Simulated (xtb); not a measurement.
# GFN2-xTB run of C4H10N+ (SMILES C[NH+]1CCC1), part 2 of 2

xtb 6.7.1.

## 3. The distorted shape

The input, struc.tmol:

```
$coord
     -1.619289308657      3.272992419769     -0.042201363815  c
     -0.816172713226      0.344629353348      0.918822636316  n
      1.954619319745     -0.185382132826      1.124727194855  c
      1.757823241127     -2.262720267104     -0.883012326254  c
     -1.084457131139     -1.718006711681     -0.999608428143  c
     -1.098102843485      4.656064073121      1.390456703047  h
     -0.636764004680      3.721197662008     -1.793788508731  h
     -3.648892961027      3.380895781485     -0.366270496927  h
     -1.770654481513     -0.032881234568      2.555949069863  h
      2.505644560425     -0.822446603960      3.001508695527  h
      3.090609282303      1.448304999174      0.603805291340  h
      2.249964615763     -4.144263877611     -0.231415861222  h
      2.777160410011     -1.876309069141     -2.621768230783  h
     -1.779214940858     -1.006921668246     -2.800196171470  h
     -2.301346269092     -3.247116399944     -0.358481045842  h
$end
```

The run is started by

```sh
$ xtb struc.tmol --chrg 1 --gfn 2 --json --grad -P 1 > out.txt
```

What it wrote:

```text
* xtb version 6.7.1
   ID    Z sym.   atoms
    1    6 c      1, 3-5
    2    7 n      2
    3    1 h      6-15

           -------------------------------------------------
          |                Calculation Setup                |
           -------------------------------------------------

          program call               : xtb struc.tmol --chrg 1 --gfn 2 --json --grad -P 1
          coordinate file            : struc.tmol
          omp threads                :                     1

           -------------------------------------------------
          |                 G F N 2 - x T B                 |
           -------------------------------------------------

      * Hamiltonian:
        H0-scaling (s, p, d)           1.850000    2.230000    2.230000
        zeta-weighting                 0.500000
      * Dispersion:
        s8                             2.700000
        a1                             0.520000
        a2                             5.000000
        s9                             5.000000
      * Repulsion:
        kExp                           1.500000    1.000000
        rExp                           1.000000
      * Coulomb:
        alpha                          2.000000
        third order                    shell-resolved
        anisotropic                    true
        a3                             3.000000
        a5                             4.000000
        cn-shift                       1.200000
        cn-exp                         4.000000
        max-rad                        5.000000

          ...................................................
          :                      SETUP                      :
          :.................................................:
          :  # basis functions                  30          :
          :  # atomic orbitals                  30          :
          :  # shells                           20          :
          :  # electrons                        30          :
          :  max. iterations                   250          :
          :  Hamiltonian                  GFN2-xTB          :
          :  restarted?                      false          :
          :  GBSA solvation                  false          :
          :  PC potential                    false          :
          :  electronic temp.          300.0000000     K    :
          :  accuracy                    1.0000000          :
          :  -> integral cutoff          0.2500000E+02      :
          :  -> integral neglect         0.1000000E-07      :
          :  -> SCF convergence          0.1000000E-05 Eh   :
          :  -> wf. convergence          0.1000000E-03 e    :
          :  Broyden damping             0.4000000          :
          :  net charge                          1          :
          :  unpaired electrons                  0          :
          ...................................................

 iter      E             dE          RMSdq      gap      omega  full diag
   1    -16.2638211 -0.162638E+02  0.305E+00    7.75       0.0  T
   2    -16.3396613 -0.758402E-01  0.234E+00    6.73       1.0  T
   3    -16.3428533 -0.319200E-02  0.146E+00    6.61       1.0  T
   4    -16.3431426 -0.289252E-03  0.221E-01    6.58       1.0  T
   5    -16.3432429 -0.100308E-03  0.731E-02    6.55       1.0  T
   6    -16.3432461 -0.317530E-05  0.293E-02    6.56       1.0  T
   7    -16.3432472 -0.116183E-05  0.542E-03    6.56       4.8  T
   8    -16.3432473 -0.452809E-07  0.200E-03    6.56      12.9  T
   9    -16.3432473 -0.994946E-08  0.337E-04    6.56      76.6  T
  10    -16.3432473 -0.101476E-09  0.945E-05    6.56     273.2  T

   *** convergence criteria satisfied after 10 iterations ***

         #    Occupation            Energy/Eh            Energy/eV
      -------------------------------------------------------------
         1        2.0000           -0.8860324             -24.1102
       ...           ...                  ...                  ...
         9        2.0000           -0.6869942             -18.6941
        10        2.0000           -0.6795817             -18.4924
        11        2.0000           -0.6737567             -18.3339
        12        2.0000           -0.6661130             -18.1259
        13        2.0000           -0.6472400             -17.6123
        14        2.0000           -0.6409351             -17.4407
        15        2.0000           -0.6144848             -16.7210 (HOMO)
        16                         -0.3733089             -10.1583 (LUMO)
        17                         -0.2375078              -6.4629
        18                         -0.2161306              -5.8812
        19                         -0.1412198              -3.8428
        20                         -0.1344889              -3.6596
       ...                                ...                  ...
        30                          0.1707813               4.6472
      -------------------------------------------------------------
                  HL-Gap            0.2411759 Eh            6.5627 eV
             Fermi-level           -0.4938968 Eh          -13.4396 eV

 SCC (total)                   0 d,  0 h,  0 min,  0.006 sec
 SCC setup                      ...        0 min,  0.000 sec (  2.616%)
 Dispersion                     ...        0 min,  0.000 sec (  1.226%)
 classical contributions        ...        0 min,  0.000 sec (  0.401%)
 integral evaluation            ...        0 min,  0.001 sec ( 14.194%)
 iterations                     ...        0 min,  0.003 sec ( 46.720%)
 molecular gradient             ...        0 min,  0.002 sec ( 33.056%)
 printout                       ...        0 min,  0.000 sec (  1.630%)

         :::::::::::::::::::::::::::::::::::::::::::::::::::::
         ::                     SUMMARY                     ::
         :::::::::::::::::::::::::::::::::::::::::::::::::::::
         :: total energy             -16.128145985240 Eh    ::
         :: gradient norm              0.079638767184 Eh/a0 ::
         :: HOMO-LUMO gap              6.562730721526 eV    ::
         ::.................................................::
         :: SCC energy               -16.343235521159 Eh    ::
         :: -> isotropic ES            0.093457092552 Eh    ::
         :: -> anisotropic ES         -0.010091174397 Eh    ::
         :: -> anisotropic XC          0.014042023804 Eh    ::
         :: -> dispersion             -0.006518236341 Eh    ::
         :: repulsion energy           0.215089535919 Eh    ::
         :: add. restraining           0.000000000000 Eh    ::
         :: total charge               1.000000000000 e     ::
         :::::::::::::::::::::::::::::::::::::::::::::::::::::

           -------------------------------------------------
          |                Property Printout                |
           -------------------------------------------------

    * Orbital Energies and Occupations

         #    Occupation            Energy/Eh            Energy/eV
      -------------------------------------------------------------
         1        2.0000           -0.8860324             -24.1102
       ...           ...                  ...                  ...
         3        2.0000           -0.8228531             -22.3910
         4        2.0000           -0.8024401             -21.8355
         5        2.0000           -0.7683812             -20.9087
         6        2.0000           -0.7462325             -20.3060
         7        2.0000           -0.7387068             -20.1012
         8        2.0000           -0.7349393             -19.9987
         9        2.0000           -0.6869942             -18.6941
        10        2.0000           -0.6795817             -18.4924
        11        2.0000           -0.6737567             -18.3339
        12        2.0000           -0.6661130             -18.1259
        13        2.0000           -0.6472400             -17.6123
        14        2.0000           -0.6409351             -17.4407
        15        2.0000           -0.6144848             -16.7210 (HOMO)
        16                         -0.3733089             -10.1583 (LUMO)
        17                         -0.2375078              -6.4629
        18                         -0.2161306              -5.8812
        19                         -0.1412198              -3.8428
        20                         -0.1344889              -3.6596
        21                         -0.0605471              -1.6476
        22                         -0.0390981              -1.0639
        23                         -0.0081950              -0.2230
        24                         -0.0032258              -0.0878
        25                          0.0037170               0.1011
        26                          0.0233819               0.6363
       ...                                ...                  ...
        30                          0.1707813               4.6472
      -------------------------------------------------------------
                  HL-Gap            0.2411759 Eh            6.5627 eV
             Fermi-level           -0.4938968 Eh          -13.4396 eV

     #   Z          covCN         q      C6AA      α(0)
     1   6 c        3.614    -0.087    22.699     6.876
     2   7 n        3.619     0.020    20.893     6.789
     3   6 c        3.980    -0.023    20.901     6.495
     4   6 c        3.910    -0.076    21.880     6.649
     5   6 c        3.980    -0.023    20.902     6.495
     6   1 h        0.925     0.114     1.665     2.018
     7   1 h        0.925     0.118     1.632     1.998
     8   1 h        0.925     0.114     1.665     2.018
     9   1 h        0.859     0.224     0.993     1.561
    10   1 h        0.925     0.103     1.760     2.075
    11   1 h        0.925     0.109     1.704     2.041
    12   1 h        0.925     0.098     1.808     2.103
    13   1 h        0.925     0.098     1.807     2.102
    14   1 h        0.925     0.109     1.704     2.041
    15   1 h        0.925     0.103     1.759     2.074

 Mol. C6AA /au·bohr⁶  :       1289.514873
 Mol. C8AA /au·bohr⁸  :      27467.915438
 Mol. α(0) /au        :         53.334865

Wiberg/Mayer (AO) data.
largest (>0.10) Wiberg bond orders for each atom

 ---------------------------------------------------------------------------
     #   Z sym  total        # sym  WBO       # sym  WBO       # sym  WBO
 ---------------------------------------------------------------------------
     1   6 c    3.888 --     8 h    0.979     6 h    0.979     7 h    0.979
                             2 n    0.903
     2   7 n    3.750 --     3 c    0.950     5 c    0.950     9 h    0.931
                             1 c    0.903
     3   6 c    3.915 --     4 c    1.002    10 h    0.970    11 h    0.968
                             2 n    0.950
     4   6 c    3.972 --     3 c    1.002     5 c    1.002    13 h    0.974
                            12 h    0.974
     5   6 c    3.915 --     4 c    1.002    15 h    0.970    14 h    0.968
                             2 n    0.950
     6   1 h    0.987 --     1 c    0.979
     7   1 h    0.986 --     1 c    0.979
     8   1 h    0.987 --     1 c    0.979
     9   1 h    0.950 --     2 n    0.931
    10   1 h    0.989 --     3 c    0.970
    11   1 h    0.988 --     3 c    0.968
    12   1 h    0.990 --     4 c    0.974
    13   1 h    0.990 --     4 c    0.974
    14   1 h    0.988 --     5 c    0.968
    15   1 h    0.989 --     5 c    0.970
 ---------------------------------------------------------------------------

Topologies differ in total number of bonds
Writing topology from bond orders to xtbtopo.mol

molecular dipole:
                 x           y           z       tot (Debye)
 q only:       -0.384       0.322       0.317
   full:       -0.571       0.394       0.532       2.221
molecular quadrupole (traceless):
                xx          xy          yy          xz          yz          zz
 q only:       -0.344      -2.555       2.442      -0.050       0.701      -2.099
  q+dip:       -1.216      -1.622       1.958      -0.815      -0.957      -0.742
   full:       -0.843      -1.990       2.039      -0.628      -0.260      -1.196

           -------------------------------------------------
          | TOTAL ENERGY              -16.128145985240 Eh   |
          | GRADIENT NORM               0.079638767184 Eh/α |
          | HOMO-LUMO GAP               6.562730721526 eV   |
           -------------------------------------------------

------------------------------------------------------------------------
------------------------------------------------------------------------
 total:
 * wall-time:     0 d,  0 h,  0 min,  0.017 sec
 *  cpu-time:     0 d,  0 h,  0 min,  0.016 sec
 * ratio c/w:     1.000 speedup
 SCF:
 * wall-time:     0 d,  0 h,  0 min,  0.006 sec
 *  cpu-time:     0 d,  0 h,  0 min,  0.006 sec
 * ratio c/w:     1.000 speedup
```

Standard error:

```text
normal termination of xtb
```

It took 0.043 s on 1 thread of Intel Xeon Platinum 8559C (Emerald Rapids), shared host.

## 4. Results

The summary covers parts 1 to 2.

Level: GFN2-xTB.

| quantity | value |
| --- | --- |
| first shape: total energy | -16.14747 Eh |
| first shape: HOMO energy | -16.82 eV |
| first shape: LUMO energy | -7.43 eV |
| first shape: HOMO–LUMO gap | 9.39 eV |
| first shape: dispersion energy | -17.45 kJ/mol |
| first shape: largest force on an atom | 0.019 eV/Å |
| first shape: mean polarisability (D4 model) | 53.2 bohr³ |
| distorted shape: total energy | -16.12815 Eh |
| distorted shape: HOMO energy | -16.72 eV |
| distorted shape: LUMO energy | -10.16 eV |
| distorted shape: HOMO–LUMO gap | 6.56 eV |
| distorted shape: dispersion energy | -17.11 kJ/mol |
| distorted shape: largest force on an atom | 2.982 eV/Å |
| distorted shape: mean polarisability (D4 model) | 53.3 bohr³ |
| energy change with the C1–N2 bond stretched from 1.466 to 1.685 Å | 0.526 eV |

In words: With the C1–N2 bond stretched from 1.466 to 1.685 Å the energy rises by 0.53 eV (12.1 kcal/mol).
